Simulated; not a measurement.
Isolated molecules relaxed with PBE0-D4/def2-TZVP; ΔE leaves out vibrations. CCSD(T)/CBS adds triple-zeta CCSD(T) − MP2 to the extrapolated MP2 energy (def2 sets, frozen cores). This one scheme is used for every species, atoms too. DFT in def2-TZVPP. B3LYP here is the variant with VWN-RPA as its local correlation; programs differ in this. HSE06 is defined as in plane-wave codes. Open shells (•) are unrestricted, without spin–orbit coupling. Spin–orbit coupling would lower the free atoms: a little for C, O. Each species was taken in one conformer, which may not be the lowest.

Consider the atomization: `CC(O)C#N` → 3 C• + 5 H• + N• + O•.

`CC(O)C#N`:

Cartesian coordinates in Å:
```
C -0.465 -1.066 -0.256
C 0.348 0.205 -0.116
O -0.142 1.139 -1.048
C 0.272 0.735 1.255
N 0.227 1.168 2.319
H -0.112 -1.826 0.441
H -1.517 -0.859 -0.055
H -0.365 -1.439 -1.275
H 1.407 -0.019 -0.306
H 0.347 1.962 -0.959
```

**Question.** What is ΔE at CCSD(T)/CBS? (Estimate.)

**Answer.** The calculation gave: +4205.4 kJ/mol.

**Question.** What do these levels give: PBE-D4, r2SCAN-D4, B3LYP-D4, r2SCANh-D4, BHLYP-D4, B2PLYP, HSE06, HF/def2-SVP, CCSD/def2-SVP, CCSD/def2-TZVPP, HF/def2-QZVPP, MP2/def2-QZVPP? (Best estimate.)

**Answer.** Computed: PBE-D4 4352.2, r2SCAN-D4 4205.3, B3LYP-D4 4212.6, r2SCANh-D4 4167.9, BHLYP-D4 4038.8, B2PLYP 4180.3, HSE06 4223.3, HF/def2-SVP 2974.9, CCSD/def2-SVP 3947.9, CCSD/def2-TZVPP 4013.9, HF/def2-QZVPP 2936.5, MP2/def2-QZVPP 4267.5 kJ/mol.

**Question.** What do rigid-rotor, harmonic-oscillator terms from PBE0-D4/def2-TZVP frequencies (298.15 K, 1 bar) make of the CCSD(T)/CBS value? (Best estimate.)

**Answer.** The program gave: ΔZPE = -207.6 kJ/mol, ΔH = +4042.3 kJ/mol, ΔS = 1054 J/(mol·K), ΔG = +3728.1 kJ/mol. Open shells count their whole term as degenerate.

Largest T1 diagnostic among the species: 0.012.

From PBE to PBE0 (25 % exact exchange), in def2-TZVPP and without D4, ΔE moves by −118.0 kJ/mol: exact exchange takes away binding that semilocal exchange gives to molecules. In def2-TZVPP, CCSD(T) changes the Hartree–Fock value by +1161.1 kJ/mol (the triples alone add +79.0 kJ/mol) and MP2 changes it by +1269.5 kJ/mol; breaking electron pairs costs correlation energy, which Hartree–Fock lacks. The D4 term adds +25.3 kJ/mol with B3LYP and +13.3 kJ/mol with PBE0; it sums over pairs of atoms, weighted by their polarisabilities, and B3LYP, whose exchange is more repulsive, gets the larger term.

For atomizations the MP2-based limit and the directly extrapolated one differ by several kJ/mol either way, and by 10 to 25 for some Ge, Se and Sn compounds, so smaller differences from it don't rank the levels.

Wall times of runs on species here (10 atoms): PBE-D4/def2-TZVPP single point, 3.3 s; BHLYP-D4/def2-TZVPP single point, 3.7 s; CCSD(T)/def2-SVP single point, 6.5 s; r2SCANh-D4/def2-TZVPP single point, 6.5 s; PBE0-D4/def2-TZVP relaxation, 33 s; PBE0-D4/def2-TZVP vibrational analysis, 3 min. They ran on 2 threads of Arm Neoverse V1. The hosts were shared, so the times are rough. The program was a development build.
